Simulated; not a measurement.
A first try at a ladder of methods at one geometry of ClFHSi, SMILES F[SiH]Cl, using the DFT code, driven from Python.

The cells in order, each with its output:

```python
from pathlib import Path

import dft as az
import numpy as np
```

```python
BASIS_SET = "def2-SVP"

geometry_ang = [
    ("F", (-0.99295, -0.34231, 1.0625)),
    ("Si", (-0.20489, -0.22321, -0.34744)),
    ("Cl", (1.73263, -0.54664, 0.07547)),
    ("H", (-0.69295, -0.34231, 1.0625)),
]
clfhsi = az.Crystal.molecule()
for symbol, xyz in geometry_ang:
    clfhsi = clfhsi.atom(symbol, xyz)
```

```python
setup = clfhsi.calculation().basis(gaussian=BASIS_SET).spin("collinear", total=1)
```

```python
print("functional    E (Ha)        dipole (D)   HOMO (eV)  LUMO (eV)")
for name in ["hf", "r2scan0", "revpbe", "b3lyp"]:
    report = setup.functional(name).forces().orbitals().run(threads=1, runs_dir="runs").report
    lines = Path(report["orbitals_path"]).read_text().splitlines()
    field_of = lambda key: [line.split("=")[1].strip() for line in lines if line.startswith(key)]
    orbitals = [(27.211386 * float(e), s, float(n)) for e, s, n in zip(field_of("Ene="), field_of("Spin="), field_of("Occup="))]
    homo = max(e for e, _, n in orbitals if n > 0.5)
    lumo = min(e for e, _, n in orbitals if n < 0.5)
    dipole = 4.803205 * np.linalg.norm(report["charge_distribution"]["dipole_moment_e_ang"])
    print(f"{name:10s} {report['free_energy_ev'] / 27.211386246:14.6f} {dipole:9.3f} {homo:11.3f} {lumo:10.3f}")
```

    functional    E (Ha)        dipole (D)   HOMO (eV)  LUMO (eV)
    hf            -844.160790     2.995      -7.276      2.623
    r2scan0       -845.717905     2.882      -4.770     -0.838
    revpbe        -845.633832     2.787      -3.343     -1.872
    b3lyp         -845.859242     2.724      -4.143     -1.362

No error stopped it. What is wrong with the input all the same?

The fault: two atoms almost overlap. Mended:

```diff
--- before
+++ after
@@
     ("Cl", (1.73263, -0.54664, 0.07547)),
-    ("H", (-0.69295, -0.34231, 1.0625)),
+    ("H", (-0.53479, 1.11216, -0.79053)),
 ]
```

The cells in order, each with its output:

(earlier cells as before)

In [2]:
```python
BASIS_SET = "def2-SVP"

geometry_ang = [
    ("F", (-0.99295, -0.34231, 1.0625)),
    ("Si", (-0.20489, -0.22321, -0.34744)),
    ("Cl", (1.73263, -0.54664, 0.07547)),
    ("H", (-0.53479, 1.11216, -0.79053)),
]
clfhsi = az.Crystal.molecule()
for symbol, xyz in geometry_ang:
    clfhsi = clfhsi.atom(symbol, xyz)
```

In [3]:
```python
setup = clfhsi.calculation().basis(gaussian=BASIS_SET).spin("collinear", total=1)
```

In [4]:
```python
print("functional    E (Ha)        dipole (D)   HOMO (eV)  LUMO (eV)")
for name in ["hf", "r2scan0", "revpbe", "b3lyp"]:
    report = setup.functional(name).forces().orbitals().run(threads=1, runs_dir="runs").report
    lines = Path(report["orbitals_path"]).read_text().splitlines()
    field_of = lambda key: [line.split("=")[1].strip() for line in lines if line.startswith(key)]
    orbitals = [(27.211386 * float(e), s, float(n)) for e, s, n in zip(field_of("Ene="), field_of("Spin="), field_of("Occup="))]
    homo = max(e for e, _, n in orbitals if n > 0.5)
    lumo = min(e for e, _, n in orbitals if n < 0.5)
    dipole = 4.803205 * np.linalg.norm(report["charge_distribution"]["dipole_moment_e_ang"])
    print(f"{name:10s} {report['free_energy_ev'] / 27.211386246:14.6f} {dipole:9.3f} {homo:11.3f} {lumo:10.3f}")
```
```text
functional    E (Ha)        dipole (D)   HOMO (eV)  LUMO (eV)
hf            -848.195394     1.909      -9.924      0.994
r2scan0       -849.752442     1.549      -6.985     -2.501
revpbe        -849.683425     1.222      -5.352     -3.509
b3lyp         -849.896646     1.398      -6.330     -3.164
```

Reading the output:
- Total energies depend on the basis set; only differences at equal settings carry meaning.
- The geometry is a force-field or estimated start, not a minimum of this method, and the basis set is short of its limit. A lower total doesn't mark the better method: functionals have no common bound, and MP2 and coupled cluster aren't variational.
- b3lyp holds the VWN-RPA fit, as in Gaussian; the form of ORCA and Turbomole is b3lyp5.
- Levels such as HOMO and LUMO are orbital energies: with these approximate functionals they aren't the ionisation energy and electron affinity, and their gap isn't the fundamental gap.
- It ran for 10 s on 1 thread of Arm Neoverse V1, with other jobs on the host, peak memory 0.21 GiB.
